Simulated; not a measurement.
Worked example: NaCl + C3H8S → NaSH + C3H7Cl

Species: NaCl, singlet; C3H8S (2-propanethiol) `CC(C)S`, singlet; NaSH `[Na][SH]`, singlet; C3H7Cl (2-chloropropane) `CC(C)Cl`, singlet. The partners trade Cl for SH: Na–Cl and C–SH bonds give way to Na–SH and C–Cl.

Shapes, held fixed at every level: PBE0-D4/def2-TZVP. Flexible molecules stand in one conformer, not always the lowest. Programs: an electronic-structure code. The zero-point and thermal change to 298 K, harmonic and unscaled (PBE0-D4/def2-TZVP), is -3.1 kJ/mol.

At CCSD(T)/def2-TZVPP; 1 Eh = 2625.50 kJ/mol:

| species | energy (Eh) |
| --- | --- |
| NaCl | -621.834366 |
| C3H8S | -516.649970 |
| NaSH | -560.405053 |
| C3H7Cl | -578.048936 |

Q: Work out ΔH(298 K) of the reaction at this level.

A: 
1. Products less reactants: (-560.405053) + (-578.048936) − [(-621.834366) + (-516.649970)] = 0.030347 Eh = +79.7 kJ/mol.
2. With the thermal change: +79.7 + (-3.1) = +76.6 kJ/mol.

Other levels give +69.1 (SPW92/def2-TZVPP) to +83.4 kJ/mol (HF/def2-TZVPP). No measured value is set beside it here. Correlated rows may include outer-core shells of Na, which these sets cover unevenly.

Timing: 28 timed runs behind this (inputs of 2 to 12 atoms) needed 0.25 s to 6.8 min of wall time each (median 2.3 s), on 2 to 4 threads of Arm Neoverse V1 (where recorded). Some hosts were shared, so the times are rough. The program was a development build.
